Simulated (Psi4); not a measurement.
**H2S2 at O3LYP/3ZaPa-NR (density fitting)**

Aim: the energy difference between two shapes of H2S2 at O3LYP/3ZaPa-NR (density fitting), from 2 runs. 

The calculation is run with Psi4 1.11.

1 further run of the same task is left out (set aside as unsound or not needed).

## 1. The molecule

H2S2 has 4 atoms, charge 0, and is taken as a singlet. Geometry: relaxed at GFN2-xTB.

Bond lengths: S1–S2 2.045 Å, S1–H3 1.340 Å, S2–H4 1.340 Å. Angles: S1–S2–H4 98.2°, S2–S1–H3 98.1°.

## 2. Energy and one-electron properties at O3LYP/3ZaPa-NR (density fitting)

Contents of h2s2.json:

```json
{
  "schema_name": "qcschema_input",
  "schema_version": 1,
  "molecule": {
    "schema_name": "qcschema_molecule",
    "schema_version": 2,
    "symbols": ["S", "S", "H", "H"],
    "geometry": [-0.80763115, -0.96719963, -1.68930177, -0.79842818, 1.35589739, 1.39968235, 1.3358096, -0.14711518, -2.75848992, 0.27024973, -0.24156369, 3.04810934],
    "molecular_charge": 0,
    "molecular_multiplicity": 1
  },
  "driver": "energy",
  "model": {
    "method": "o3lyp",
    "basis": "3ZaPa-NR"
  },
  "keywords": {
    "scf_properties": ["MULLIKEN_CHARGES", "NO_OCCUPATIONS", "WIBERG_LOWDIN_INDICES", "LOWDIN_CHARGES"]
  }
}
```

On the command line:

```console
$ psi4 --qcschema h2s2.json -n 1 --memory 1600MB
```

stdout:

```text
[...]
  Running in c1 symmetry.
[...]
  Nuclear repulsion =   85.558369920994053
[...]
  Multiplicity = 1
[...]
  Nalpha       = 17
  Nbeta        = 17
[...]
    Number of basis functions: 132
[...]
   @DF-RKS iter   1:  -797.55399520758078   -1.00402e-01   3.05987e-03 DIIS/ADIIS
[...]
   @DF-RKS iter   7:  -797.61997565203910   -4.86321e-07   7.89540e-07 DIIS
[...]
    Orbital Energies [Eh]
    ---------------------
    Doubly Occupied:
       1A    -88.542501     2A    -88.542462     3A     -7.887656
       4A     -7.887578     5A     -5.870505     6A     -5.870261
       7A     -5.865914     8A     -5.865854     9A     -5.859173
      10A     -5.859132    11A     -0.784898    12A     -0.648592
      13A     -0.441313    14A     -0.397671    15A     -0.347605
      16A     -0.257364    17A     -0.249391
[...]
  @DF-RKS Final Energy:  -797.61997565203910
   => Energetics <=
    Nuclear Repulsion Energy =             85.5583699209940534
    One-Electron Energy =               -1271.5732554186540710
    Two-Electron Energy =                 434.6200444366268130
    DFT Exchange-Correlation Energy =     -46.2251345910057196
    Empirical Dispersion Energy =           0.0000000000000000
    VV10 Nonlocal Energy =                  0.0000000000000000
    Total Energy =                       -797.6199756520389883
[...]
 Multipole Moments:
 ------------------------------------------------------------------------------------
     Multipole            Electronic (a.u.)      Nuclear  (a.u.)        Total (a.u.)
 ------------------------------------------------------------------------------------
 L = 1.  Multiply by 2.5417464519 to convert [e a0] to [Debye]
 Dipole X            :         -1.1383192            1.5434260            0.4051068
 Dipole Y            :          0.2751261           -0.3735302           -0.0984041
 Dipole Z            :         -0.2057300            0.2783248            0.0725948
 Magnitude           :                                                    0.4231606
[...]
  Mulliken Charges: (a.u.)
   Center  Symbol    Alpha    Beta     Spin     Total
       1     S     8.12677  8.12677  0.00000 -0.25354
       2     S     8.12677  8.12677  0.00000 -0.25354
       3     H     0.37316  0.37316  0.00000  0.25368
       4     H     0.37330  0.37330  0.00000  0.25341
   Total alpha = 17.00000, Total beta = 17.00000, Total charge =  0.00000
  Lowdin Charges: (a.u.)
   Center  Symbol    Alpha    Beta     Spin     Total
       1     S     7.76564  7.76564  0.00000  0.46872
       2     S     7.76571  7.76571  0.00000  0.46857
[...]
```

The result, in JSON:

```text
{
 "driver": "energy",
 "model": {
  "method": "o3lyp",
  "basis": "3ZaPa-NR"
 },
 "success": true,
 "return_result": -797.6199756520391,
 "properties": {
  "calcinfo_nbasis": 132,
  "calcinfo_nmo": 132,
  "calcinfo_nalpha": 17,
  "calcinfo_nbeta": 17,
  "calcinfo_natom": 4,
  "nuclear_repulsion_energy": 85.55836992099405,
  "return_energy": -797.6199756520391,
  "scf_one_electron_energy": -1271.573255418654,
  "scf_two_electron_energy": 434.6200444366268,
  "scf_xc_energy": -46.22513459100572,
  "scf_dipole_moment": [0.4051067853821648, -0.09840410270238864, 0.07259482676238083],
  "scf_total_energy": -797.6199756520391,
  "scf_iterations": 7
 }
}
```

Run time: 3.9 s. Hardware: 1 thread of Intel Xeon 6975P-C (Granite Rapids), shared host; peak memory 0.59 GiB.

Atomic charges (e):

| atom | Löwdin | Mulliken |
| --- | --- | --- |
| S1 | +0.469 | -0.254 |
| S2 | +0.469 | -0.254 |
| H3 | -0.469 | +0.254 |
| H4 | -0.469 | +0.253 |

## 3. The distorted shape

Contents of h2s2.xyz:

```xyz
4
H2S2
S     -0.545897    -0.506471    -0.961218
S     -0.368632     0.612937     0.803962
H      0.629390    -0.121341    -1.707237
H     -0.029015    -0.265165     1.574745
```

Contents of run.py:

```python
import psi4

psi4.set_memory(1600000000)
psi4.set_num_threads(1)
psi4.set_output_file('h2s2.out', False)

with open('h2s2.xyz') as f:
    atoms = ''.join(f.readlines()[2:])
molecule = psi4.geometry('0 1\n' + atoms + '')

E, wfn = psi4.energy("o3lyp/3ZaPa-NR", return_wfn=True)
psi4.oeprop(wfn, "MULLIKEN_CHARGES", "NO_OCCUPATIONS", "WIBERG_LOWDIN_INDICES", "LOWDIN_CHARGES")
print(f'total energy {E:.8f} hartree = {E * 27.211386:.5f} eV')
```

On the command line:

```console
$ python run.py
```

h2s2.out:

```text
[...]
  Running in c1 symmetry.
[...]
  Nuclear repulsion =   83.839240324665951
[...]
  Multiplicity = 1
[...]
  Nalpha       = 17
  Nbeta        = 17
[...]
    Number of basis functions: 132
[...]
   @DF-RKS iter   1:  -797.53714723184601   -1.33823e-01   3.08437e-03 DIIS/ADIIS
[...]
   @DF-RKS iter   8:  -797.60434421615071   -9.04057e-08   4.42871e-07 DIIS
[...]
    Orbital Energies [Eh]
    ---------------------
    Doubly Occupied:
       1A    -88.551283     2A    -88.536865     3A     -7.893448
       4A     -7.885090     5A     -5.876462     6A     -5.872260
       7A     -5.867829     8A     -5.864761     9A     -5.862772
      10A     -5.856553    11A     -0.779078    12A     -0.657696
      13A     -0.443100    14A     -0.394937    15A     -0.340422
      16A     -0.265675    17A     -0.245088
[...]
  @DF-RKS Final Energy:  -797.60434421615071
   => Energetics <=
    Nuclear Repulsion Energy =             83.8392403246659512
    One-Electron Energy =               -1268.0771820790689617
    Two-Electron Energy =                 432.8511671801870762
    DFT Exchange-Correlation Energy =     -46.2175696419348085
    Empirical Dispersion Energy =           0.0000000000000000
    VV10 Nonlocal Energy =                  0.0000000000000000
    Total Energy =                       -797.6043442161507073
[...]
 Multipole Moments:
 ------------------------------------------------------------------------------------
     Multipole            Electronic (a.u.)      Nuclear  (a.u.)        Total (a.u.)
 ------------------------------------------------------------------------------------
 L = 1.  Multiply by 2.5417464519 to convert [e a0] to [Debye]
 Dipole X            :         -1.0196423            1.3755558            0.3559135
 Dipole Y            :          0.3164755           -0.4476260           -0.1311505
 Dipole Z            :          0.0422043            0.0224861            0.0646904
 Magnitude           :                                                    0.3847853
[...]
  Mulliken Charges: (a.u.)
   Center  Symbol    Alpha    Beta     Spin     Total
       1     S     8.12357  8.12357  0.00000 -0.24713
       2     S     8.12931  8.12931  0.00000 -0.25863
       3     H     0.38414  0.38414  0.00000  0.23172
       4     H     0.36298  0.36298  0.00000  0.27405
   Total alpha = 17.00000, Total beta = 17.00000, Total charge = -0.00000
  Lowdin Charges: (a.u.)
   Center  Symbol    Alpha    Beta     Spin     Total
       1     S     7.78129  7.78129  0.00000  0.43742
       2     S     7.73201  7.73201  0.00000  0.53598
[...]
```

The script printed:

```text
total energy -797.60434422 hartree = -21703.91969 eV
```

Wall time 4.2 s (1 thread of Intel Xeon 6975P-C (Granite Rapids), shared host); peak memory 0.58 GiB.

Atomic charges (e):

| atom | Löwdin | Mulliken |
| --- | --- | --- |
| S1 | +0.437 | -0.247 |
| S2 | +0.536 | -0.259 |
| H3 | -0.395 | +0.232 |
| H4 | -0.579 | +0.274 |

## 4. Results

At O3LYP/3ZaPa-NR (density fitting):

| quantity | value |
| --- | --- |
| first shape: total energy | -797.61998 Eh |
| first shape: dipole moment | 1.08 D |
| first shape: HOMO energy | -6.79 eV |
| first shape: LUMO energy | -1.61 eV |
| first shape: HOMO–LUMO gap | 5.17 eV |
| distorted shape: total energy | -797.60434 Eh |
| distorted shape: dipole moment | 0.98 D |
| distorted shape: HOMO energy | -6.67 eV |
| distorted shape: LUMO energy | -1.97 eV |
| distorted shape: HOMO–LUMO gap | 4.70 eV |
| energy change with the atoms displaced | 0.425 eV |

With the atoms displaced the energy rises by 0.43 eV (9.8 kcal/mol). The first shape isn't relaxed at this level, so the change isn't measured from a minimum. Mulliken charges (first shape) run from -0.25 on S1 to +0.25 on H3. Mulliken charges (distorted shape) run from -0.26 on S2 to +0.27 on H4; they depend strongly on the basis.
